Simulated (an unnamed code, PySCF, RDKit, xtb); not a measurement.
# [C2H3]+: from the formula to a structure

Task: start from the formula [C2H3]+ (charge +1), draw up candidate structures, narrow them down in stages, and characterise the one that lies lowest at 400 K.

The funnel: GFN2-xTB relaxations, single points with a density functional, relaxations at PBE0-D4/def2-TZVP, harmonic vibrations, and a last energy at a higher level. All values are calculated.

4 further runs of the same task are left out: 4 set aside as unsound or not needed.

### 1 Candidates

All bonding patterns within simple valence rules are listed by program: one Lewis structure each, at most two rings and one unusual centre or charged pair. O–O, O–halogen and N–halogen bonds and N–N–N chains are not drawn. That gives 1 candidate.

```csv
label,SMILES,spin
c040,[CH+]=C,singlet
```

Candidates are built by distance geometry, with a force field where one applies, in up to four conformers (letters a to d). 8 starts with atoms placed at random are added, to find patterns that the rules miss.

### 2 Search with GFN2-xTB

All 9 starts are relaxed the same way. One of them, c651 (atoms placed at random), in full:

Input file start.xyz:

```xyz
5
c651
C     -0.219350    -0.645470    -0.347020
C     -1.137910    -0.165510     0.538980
H      0.235780    -1.422580    -1.164140
H      0.702560    -0.404210    -0.021820
H     -0.459720     0.514280     0.740710
```

On the command line:

```bash
xtb start.xyz --gfn 2 --opt --chrg 1
```

Standard output, shortened:

```text
* xtb version 6.7.1
[...]
          :  # basis functions                  11          :
[...]
          :  # electrons                        10          :
[...]
          :  Hamiltonian                  GFN2-xTB          :
[...]
          :  net charge                          1          :
          :  unpaired electrons                  0          :
[...]
   *** convergence criteria satisfied after 10 iterations ***
[...]
   *** GEOMETRY OPTIMIZATION CONVERGED AFTER 21 ITERATIONS ***
[...]
   *** convergence criteria satisfied after 3 iterations ***
[...]
         ::                     SUMMARY                     ::
         :::::::::::::::::::::::::::::::::::::::::::::::::::::
         :: total energy              -5.200297489233 Eh    ::
         :: gradient norm              0.000251984635 Eh/a0 ::
         :: HOMO-LUMO gap              3.701913137134 eV    ::
         ::.................................................::
         :: SCC energy                -5.340981643708 Eh    ::
         :: -> isotropic ES            0.137975099765 Eh    ::
         :: -> anisotropic ES         -0.029009219098 Eh    ::
         :: -> anisotropic XC          0.015666897134 Eh    ::
         :: -> dispersion             -0.000677591748 Eh    ::
         :: repulsion energy           0.140684154474 Eh    ::
         :: add. restraining           0.000000000000 Eh    ::
         :: total charge               1.000000000000 e     ::
         :::::::::::::::::::::::::::::::::::::::::::::::::::::
[...]
         5        2.0000           -0.7520210             -20.4635 (HOMO)
         6                         -0.6159781             -16.7616 (LUMO)
[...]
     #   Z          covCN         q      C6AA      α(0)
     1   6          2.827    -0.027    28.668     8.774
     2   6          1.907     0.127    27.986     8.544
     3   1          0.923     0.322     0.646     1.257
     4   1          0.923     0.322     0.646     1.257
     5   1          0.926     0.255     0.857     1.448
[...]
     #   Z sym  total        # sym  WBO       # sym  WBO       # sym  WBO
 ---------------------------------------------------------------------------
     1   6      3.983 --     2      2.535     3      0.720     4      0.720
     2   6      3.697 --     1      2.535     5      0.913     4      0.125
                             3      0.124
     3   1      0.896 --     1      0.720     2      0.124
     4   1      0.896 --     1      0.720     2      0.125
     5   1      0.935 --     2      0.913
 ---------------------------------------------------------------------------
[...]
molecular dipole:
                 x           y           z       tot (Debye)
 q only:       -0.177      -0.936      -0.233
   full:       -0.160      -0.950      -0.247       2.527
molecular quadrupole (traceless):
[...]
          | TOTAL ENERGY               -5.200297489233 Eh   |
          | GRADIENT NORM               0.000251984635 Eh/α |
          | HOMO-LUMO GAP               3.701913137134 eV   |
           -------------------------------------------------
[...]
```

### 3 Distinct minima at GFN2-xTB

9 of the 9 relaxations converged; 5 ended on a minimum already found. 4 distinct structures remain:

```csv
label,start,SMILES after,spin,energy (kcal/mol),note
c946,random and drawn,[CH+]=C,singlet,0.0,
c005,random,[H]1[CH][CH]1 ‡,singlet,4.7,H-bridged
c878,random,[C][CH3] ‡,singlet,62.6,
c074,random,[C][CH3] ‡,singlet,63.1,
```

‡ marks the bonded skeleton alone, with all bonds drawn single: no Lewis structure was assigned that passes a check against the bond lengths.

### 4 Screening with a density functional

A choice of the minima (the low ones first, few conformers of a pattern, up to a cap) and the lowest that fell apart get a single point at r2SCAN-D4/def2-SVP on the tight-binding geometry, and one at HF/STO-3G for comparison. The lowest singlets are also tried as triplets at the same geometry (label ending in t). The first, c946:

Input file input.yaml:

```yaml
crystal:
  periodic: [false, false, false]
  atoms:
    - {symbol: C, position_ang: [-0.967577, 0.059850, -0.277311]}
    - {symbol: C, position_ang: [0.207234, -0.312547, -0.335979]}
    - {symbol: H, position_ang: [-1.988262, 0.383587, -0.226130]}
    - {symbol: H, position_ang: [0.904324, -0.519750, 0.490250]}
    - {symbol: H, position_ang: [0.820462, -0.521599, -1.225811]}
basis:
  gaussian:
    orbitals: def2-SVP
total_charge: 1
hamiltonian:
  xc: r2scan
  dispersion: d4
scf:
  lower_state_search: "off"
```

On the command line:

```bash
dft run input.yaml --threads 1 --pin off --max-ram 2610MiB --events-out events.jsonl --progress --plain --runs-dir runs
```

Standard output:

```text
Warning: RAYON_NUM_THREADS=1 ignored (pool sized by the plan → 1); use --threads N
Functional definition: r2SCAN
  name "r2SCAN"
  parameter k0 = 0.174
  parameter k1 = 0.065
  parameter a1 = 4.9479
  exchange = r2scan_x(k0 = k0, k1 = k1, a1 = a1)
  correlation = r2scan_c
these checks for a lower state are left out or cut short: stability, starts, cluster_reference, orbital_swaps, neighbouring_geometries, increment
490 factors; their error is unknown
mean field evaluation 1: about -2100.9417 eV, gradient 5.2e1 eV
mean field evaluation 2: about -2099.0570 eV, gradient 5.7e1 eV
mean field evaluation 4: about -2107.8529 eV, gradient 4.3e0 eV
mean field evaluation 8: about -2107.8863 eV, gradient 2.5e-2 eV
mean field -2107.88629977 eV, -77.4633927399 hartree, gradient 9.3e-6 eV, S^2 0.000000; 0 other end points of the search recorded, 0 dependent functions left out
reference -2107.88630525 eV, -77.4633929412 hartree; 7, 7 occupied and 36, 36 virtual orbitals, 490 factors
Total energy: -2107.89254219 eV, -77.4636221448 hartree
Checks for a lower state left out: stability, starts, cluster_reference, orbital_swaps, neighbouring_geometries, increment
```

It took 0.88 s on 1 thread of Arm Neoverse V1, shared host.

Relative energies in kcal/mol, each column from its lowest structure that stays in one piece:

```csv
label,SMILES,spin,GFN2-xTB,HF/STO-3G,r2SCAN-D4/def2-SVP
c005,[H]1[CH][CH]1 ‡,singlet,4.7,15.2,0.0
c946,[CH+]=C,singlet,0.0,0.0,1.9
c878,[C][CH3] ‡,singlet,62.6,32.8,49.9
c074,[C][CH3] ‡,singlet,63.1,51.5,52.3
c946t,[CH+]=C,triplet,–,–,60.2
c878t,[C][CH3] ‡,triplet,–,–,87.3
c005t,[H]1[CH][CH]1 ‡,triplet,–,–,124.6
```

‡ marks the bonded skeleton alone, with all bonds drawn single: no Lewis structure was assigned that passes a check against the bond lengths.

### 5 Third filter: density-functional geometries

3 candidates are relaxed at PBE0-D4/def2-TZVP (chosen among the lowest in one piece). The first, c005:

Input file input.yaml:

```yaml
crystal:
  periodic: [false, false, false]
  atoms:
    - symbol: C
      position_ang: [-0.906794, -0.857270, -0.192652]
    - symbol: C
      position_ang: [-0.288679, -0.022353, -0.855557]
    - symbol: H
      position_ang: [-1.596529, 0.003688, -0.775147]
    - symbol: H
      position_ang: [0.356416, 0.645427, -1.394816]
    - symbol: H
      position_ang: [-1.270583, -1.656453, 0.425081]
basis:
  gaussian:
    orbitals: def2-TZVP
total_charge: 1
hamiltonian:
  xc: pbe0
  dispersion: d4
scf:
  lower_state_search: off
relax:
  f_tol: 0.003
```

On the command line:

```bash
dft run input.yaml --threads 1 --pin off --max-ram 2610MiB --events-out events.jsonl --progress --plain --runs-dir runs
```

Standard output, shortened:

```text
Warning: RAYON_NUM_THREADS=1 ignored (pool sized by the plan → 1); use --threads N
[...]
Functional definition: PBE0
  name "PBE0"
[...]
492 factors; their error is unknown
[...]
mean field -2109.11996063 eV, -77.5087289402 hartree, gradient 2.7e-6 eV, S^2 0.000000; 0 other end points of the search recorded, 0 dependent functions left out
[...]
reference -2109.11998106 eV, -77.5087296911 hartree; 7, 7 occupied and 73, 73 virtual orbitals, 492 factors
relax step   1: F+E_penalty+E_count = -2109.14166257 eV  Δ(F+E_penalty+E_count) = +0.000e0 eV  max|allowed force component| = 1.585e0 eV/Å  Δτ_max = 0.0000 Å  (15 SCF iters, accepted)
[...]
relax step   5: F+E_penalty+E_count = -2109.23603609 eV  Δ(F+E_penalty+E_count) = -2.343e-3 eV  max|allowed force component| = 6.835e-2 eV/Å  Δτ_max = 0.0116 Å  (20 SCF iters, accepted)
[...]
relax step   6: F+E_penalty+E_count = -2109.23630203 eV  Δ(F+E_penalty+E_count) = -2.659e-4 eV  max|allowed force component| = 1.366e-3 eV/Å  Δτ_max = 0.0035 Å  (21 SCF iters, accepted)
Total energy: -2109.23632262 eV, -77.5130051645 hartree
Atom 0 at    -0.838144    -0.890797    -0.172715 Å, force     0.001365     0.000996    -0.000858 eV/Å
Atom 1 at    -0.250972    -0.052969    -0.834805 Å, force    -0.000397    -0.001366     0.000953 eV/Å
Atom 2 at    -1.530627     0.001887    -0.778767 Å, force    -0.001046     0.000392    -0.000210 eV/Å
Atom 3 at     0.270995     0.689259    -1.421521 Å, force     0.000316     0.000289    -0.000173 eV/Å
Atom 4 at    -1.357422    -1.634341     0.414717 Å, force    -0.000237    -0.000311     0.000288 eV/Å
Dipole moment:    -0.188700     0.090653    -0.052630 e Å
Checks for a lower state left out: stability, starts, cluster_reference, orbital_swaps, neighbouring_geometries, increment
```

Wall time 4.5 s (1 thread of Arm Neoverse V1, shared host).

Energy change by step (eV): 0.0000, -0.0515, -0.0868, -0.0920, -0.0944, -0.0946.

After the run. Bond lengths: C1–C2 1.219 Å, C2–H3 1.282 Å, C2–H4 1.081 Å, C1–H5 1.081 Å. Angles: C1–C2–H3 61.6°, C1–C2–H4 179.9°, C2–C1–H5 179.9°, H3–C2–H4 118.5°. H3 bridges C2 and C1 (1.282 and 1.282 Å).

### 6 Ranking at PBE0-D4/def2-TZVP

```csv
label,spin,r2SCAN-D4/def2-SVP (kcal/mol),"PBE0-D4/def2-TZVP, relaxed (kcal/mol)",time,note
c005,singlet,0.0,0.0,4.5 s,H-bridged
c946,singlet,1.9,2.5,4.5 s,
c878,singlet,49.9,50.1,3.6 s,
```

c005: Bond lengths: C1–C2 1.219 Å, C2–H3 1.282 Å, C2–H4 1.081 Å, C1–H5 1.081 Å. Angles: C1–C2–H3 61.6°, C1–C2–H4 179.9°, C2–C1–H5 179.9°, H3–C2–H4 118.5°. H3 bridges C2 and C1 (1.282 and 1.282 Å).

c946: Bond lengths: C1–C2 1.251 Å, C1–H3 1.083 Å, C2–H4 1.102 Å, C2–H5 1.102 Å. Angles: C1–C2–H4 121.3°, C1–C2–H5 121.3°, C2–C1–H3 180.0°, H4–C2–H5 117.4°.

c878: Bond lengths: C1–C2 1.353 Å, C1–H3 1.117 Å, C1–H4 1.117 Å, C1–H5 1.117 Å. Angles: C2–C1–H3 108.1°, C2–C1–H4 108.1°, C2–C1–H5 108.1°, H3–C1–H4 110.8°, H3–C1–H5 110.8°, H4–C1–H5 110.8°.

### 7 Harmonic analysis of the finalists

The lowest few in one piece go on as finalists. Harmonic vibrations at PBE0-D4/def2-TZVP test each finalist and give the zero-point energy and the thermal terms. The first, c005:

Input file input.yaml:

```yaml
crystal:
  periodic: [false, false, false]
  atoms:
    - {symbol: C, position_ang: [-0.838144, -0.890797, -0.172715]}
    - {symbol: C, position_ang: [-0.250972, -0.052969, -0.834805]}
    - {symbol: H, position_ang: [-1.530627, 0.001887, -0.778767]}
    - {symbol: H, position_ang: [0.270995, 0.689259, -1.421521]}
    - {symbol: H, position_ang: [-1.357422, -1.634341, 0.414717]}
basis:
  gaussian:
    orbitals: def2-TZVP
total_charge: 1
hamiltonian:
  xc: {name: PBE0}
  dispersion: d4
scf:
  lower_state_search: "off"
phonons: {}
```

On the command line:

```bash
dft run input.yaml --threads 1 --pin off --max-ram 2610MiB --events-out events.jsonl --progress --plain --runs-dir runs
```

Standard output, shortened:

```text
Warning: RAYON_NUM_THREADS=1 ignored (pool sized by the plan → 1); use --threads N
[... 2 set-up lines as earlier in the session ...]
[...]
492 factors; their error is unknown
[...]
mean field -2109.21455039 eV, -77.5122050500 hartree, gradient 2.0e-6 eV, S^2 0.000000; 0 other end points of the search recorded, 0 dependent functions left out
[...]
reference -2109.21457099 eV, -77.5122058067 hartree; 7, 7 occupied and 73, 73 virtual orbitals, 492 factors
[...]
492 factors; their error is unknown
mean field -2109.21442221 eV, -77.5122003393 hartree, gradient 2.2e-6 eV, S^2 0.000000; 0 other end points of the search recorded, 0 dependent functions left out
[...]
reference -2109.21444280 eV, -77.5122010960 hartree; 7, 7 occupied and 73, 73 virtual orbitals, 492 factors
[...]
492 factors; their error is unknown
[...]
mean field -2109.21451153 eV, -77.5122036219 hartree, gradient 2.2e-6 eV, S^2 0.000000; 0 other end points of the search recorded, 0 dependent functions left out
[...]
reference -2109.21453212 eV, -77.5122043786 hartree; 7, 7 occupied and 73, 73 virtual orbitals, 492 factors
Total energy: -2109.23632255 eV, -77.5130051621 hartree
Atom 0 at    -0.838144    -0.890797    -0.172715 Å, force     0.001390     0.001023    -0.000879 eV/Å
Atom 1 at    -0.250972    -0.052969    -0.834805 Å, force    -0.000399    -0.001384     0.000963 eV/Å
Atom 2 at    -1.530627     0.001887    -0.778767 Å, force    -0.001058     0.000397    -0.000213 eV/Å
Atom 3 at     0.270995     0.689259    -1.421521 Å, force     0.000312     0.000285    -0.000168 eV/Å
Atom 4 at    -1.357422    -1.634341     0.414717 Å, force    -0.000245    -0.000321     0.000297 eV/Å
Dipole moment:    -0.188700     0.090653    -0.052630 e Å
Vibrations: 580.64 658.64 778.38 918.86 1234.94 1997.03 2368.97 3271.91 3381.59 cm⁻¹, zero-point energy 0.941720 eV
Checks for a lower state left out: stability, starts, cluster_reference, orbital_swaps, neighbouring_geometries, increment
```

Run time: 21 s. Hardware: 1 thread of Arm Neoverse V1, shared host.

### 8 Zero-point energy and free-energy terms

At 400 K and 1 atm, ideal gas, rigid rotor and harmonic oscillator:

```csv
label,SMILES,spin,point group,lowest mode (cm⁻¹),zero-point (kcal/mol),G − E (kcal/mol)
c005,[H]1[CH][CH]1 ‡,singlet,C2v,581,21.7,3.0
c946,[CH+]=C,singlet,C2v,228,21.7,2.5
c878,[C][CH3] ‡,singlet,C3v,258,20.3,0.9
```

‡ marks the bonded skeleton alone, with all bonds drawn single: no Lewis structure was assigned that passes a check against the bond lengths.

### 9 Last filter: a higher level

Each finalist gets a single point at CCSD(T)/def2-TZVPP.

c005, CCSD(T)/def2-TZVPP:

input.yaml: that of step 7 with these lines changed.

```diff
@@ -10,9 +10,6 @@
   gaussian:
-    orbitals: def2-TZVP
+    orbitals: def2-TZVPP
 total_charge: 1
-hamiltonian:
-  xc: {name: PBE0}
-  dispersion: d4
-scf:
-  lower_state_search: "off"
-phonons: {}
+correlation:
+  method: ccsd_t
+  frozen_orbitals: {H: 0, C: 1}
```

On the command line:

```bash
dft run input.yaml --threads 1 --pin off --max-ram 2610MiB --events-out events.jsonl --progress --plain --runs-dir runs
```

Standard output, shortened:

```text
Warning: RAYON_NUM_THREADS=1 ignored (pool sized by the plan → 1); use --threads N
Functional definition: HF
  name "HF"
[...]
607 factors; integrals over basis functions are off by at most 6.3e-4 eV
[...]
mean field -2098.33879929 eV, -77.1125285687 hartree, gradient 2.2e-6 eV, S^2 0.000000; 0 other end points of the search recorded, 0 dependent functions left out
2 core orbitals not correlated: weight in the atoms' cores, before any rotation towards them, 1.000 or more for the frozen orbitals, at most 0.000 for the correlated occupied ones
reference -2098.33879929 eV, -77.1125285687 hartree; 5, 5 occupied and 97, 97 virtual orbitals, 607 factors
second order -8.05863913 eV of doubles, -0.00000000 eV of singles
cycle   1  -8.26729004 eV  change   -2.1e-1 eV  update   6.3e-2
[...]
cycle   8  -8.55116136 eV  change   -1.1e-5 eV  update   7.8e-6
perturbative correction -0.39586964 eV, -0.0145479411 hartree
Total energy: -2107.28583030 eV, -77.4413258937 hartree
```

Run time: 2.9 s. Hardware: 1 thread of Arm Neoverse V1, shared host; peak memory 0.34 GiB.

### 10 c946 at CCSD(T)/def2-TZVPP

Input file input.yaml:

```yaml
crystal:
  periodic: [false, false, false]
  atoms:
    - {symbol: C, position_ang: [-0.930932, 0.048353, -0.279113]}
    - {symbol: C, position_ang: [0.259828, -0.329519, -0.338067]}
    - {symbol: H, position_ang: [-1.962477, 0.375679, -0.227949]}
    - {symbol: H, position_ang: [0.851519, -0.501682, 0.575885]}
    - {symbol: H, position_ang: [0.758243, -0.503290, -1.305738]}
basis:
  gaussian:
    orbitals: def2-TZVPP
total_charge: 1
correlation:
  method: ccsd_t
  frozen_orbitals: {H: 0, C: 1}
```

On the command line:

```bash
dft run input.yaml --threads 1 --pin off --max-ram 2610MiB --events-out events.jsonl --progress --plain --runs-dir runs
```

Standard output, shortened:

```text
Warning: RAYON_NUM_THREADS=1 ignored (pool sized by the plan → 1); use --threads N
[... 2 set-up lines as earlier in the session ...]
[...]
607 factors; integrals over basis functions are off by at most 9.6e-4 eV
[...]
mean field -2098.47760445 eV, -77.1176295643 hartree, gradient 3.1e-6 eV, S^2 0.000000; 0 other end points of the search recorded, 0 dependent functions left out
2 core orbitals not correlated: weight in the atoms' cores, before any rotation towards them, 1.000 or more for the frozen orbitals, at most 0.000 for the correlated occupied ones
reference -2098.47760445 eV, -77.1176295643 hartree; 5, 5 occupied and 97, 97 virtual orbitals, 607 factors
second order -7.56174257 eV of doubles, -0.00000000 eV of singles
cycle   1  -7.95995023 eV  change   -4.0e-1 eV  update   7.9e-2
[...]
cycle  10  -8.30132032 eV  change    3.0e-6 eV  update   3.6e-6
perturbative correction -0.36116051 eV, -0.0132724039 hartree
Total energy: -2107.14008528 eV, -77.4359698631 hartree
```

Wall time 3.3 s (1 thread of Arm Neoverse V1, shared host); peak memory 0.34 GiB.

For c878 the log finds that unrestricted Hartree-Fock orbitals lie lower, a sign to watch the closed-shell reference there.

### 11 Putting it together

Energies in kcal/mol from c005; G adds the thermal terms to the CCSD(T)/def2-TZVPP energy. The columns left of the relaxed level are at the tight-binding geometries.

```csv
label,SMILES,spin,GFN2-xTB,HF/STO-3G,r2SCAN-D4/def2-SVP,PBE0-D4/def2-TZVP,HF/def2-TZVPP,MP2/def2-TZVPP,CCSD(T)/def2-TZVPP,G,share at equilibrium,T1
c005,[H]1[CH][CH]1 ‡,singlet,0.0,0.0,0.0,0.0,0.0,0.0,0.0,0.0,97.2 %,0.012
c946,[CH+]=C,singlet,-4.7,-15.2,1.9,2.5,-3.2,8.3,3.4,2.8,2.8 %,0.026
c878,[C][CH3] ‡,singlet,57.9,17.6,49.9,50.1,39.2,57.1,48.7,46.6,< 0.1 %,0.019
```

‡ marks the bonded skeleton alone, with all bonds drawn single: no Lewis structure was assigned that passes a check against the bond lengths.

Lowest found: c005, `[H]1[CH][CH]1` ‡, a singlet of point group C2v. Bond lengths: C1–C2 1.219 Å, C2–H3 1.282 Å, C2–H4 1.081 Å, C1–H5 1.081 Å. Angles: C1–C2–H3 61.6°, C1–C2–H4 179.9°, C2–C1–H5 179.9°, H3–C2–H4 118.5°. H3 bridges C2 and C1 (1.282 and 1.282 Å).

```xyz
5

C    -0.8381   -0.8908   -0.1727
C    -0.2510   -0.0530   -0.8348
H    -1.5306    0.0019   -0.7788
H     0.2710    0.6893   -1.4215
H    -1.3574   -1.6343    0.4147
```

‡ marks the bonded skeleton alone, with all bonds drawn single: no Lewis structure was assigned that passes a check against the bond lengths.

### 12 Density, orbitals and dipole (PBE0/def2-TZVPD)

Input file input.yaml:

```yaml
crystal:
  periodic: [false, false, false]
  atoms:
    - {symbol: C, position_ang: [-0.838144, -0.890797, -0.172715]}
    - {symbol: C, position_ang: [-0.250972, -0.052969, -0.834805]}
    - {symbol: H, position_ang: [-1.530627, 0.001887, -0.778767]}
    - {symbol: H, position_ang: [0.270995, 0.689259, -1.421521]}
    - {symbol: H, position_ang: [-1.357422, -1.634341, 0.414717]}
basis:
  gaussian:
    orbitals: def2-TZVPD
hamiltonian:
  xc: {name: PBE0}
output:
  forces: true
  orbitals: {seedname: orbitals}
total_charge: 1
```

On the command line:

```bash
dft run input.yaml --threads 1 --pin off --max-ram 2610MiB --events-out events.jsonl --progress --plain --runs-dir runs
```

Standard output, shortened:

```text
Warning: RAYON_NUM_THREADS=1 ignored (pool sized by the plan → 1); use --threads N
[... 2 set-up lines as earlier in the session ...]
[...]
501 factors; their error is unknown
[...]
mean field -2109.22162141 eV, -77.5124649050 hartree, gradient 1.5e-5 eV, S^2 0.000000; 0 other end points of the search recorded, 0 dependent functions left out
[...]
reference -2109.22164201 eV, -77.5124656622 hartree; 7, 7 occupied and 94, 94 virtual orbitals, 501 factors
Total energy: -2109.22164201 eV, -77.5124656622 hartree
Atom 0 at    -0.838144    -0.890797    -0.172715 Å, force    -0.002174    -0.010717     0.008046 eV/Å
Atom 1 at    -0.250972    -0.052969    -0.834805 Å, force     0.010143     0.007004    -0.006016 eV/Å
Atom 2 at    -1.530627     0.001887    -0.778767 Å, force    -0.003946     0.001784    -0.001018 eV/Å
Atom 3 at     0.270995     0.689259    -1.421521 Å, force    -0.001160     0.002085    -0.001385 eV/Å
Atom 4 at    -1.357422    -1.634341     0.414717 Å, force    -0.002862    -0.000156     0.000372 eV/Å
Dipole moment:    -0.182214     0.087537    -0.050821 e Å
```

It took 1.5 s on 1 thread of Arm Neoverse V1, shared host.

(Part 1 of 2 ends here.)
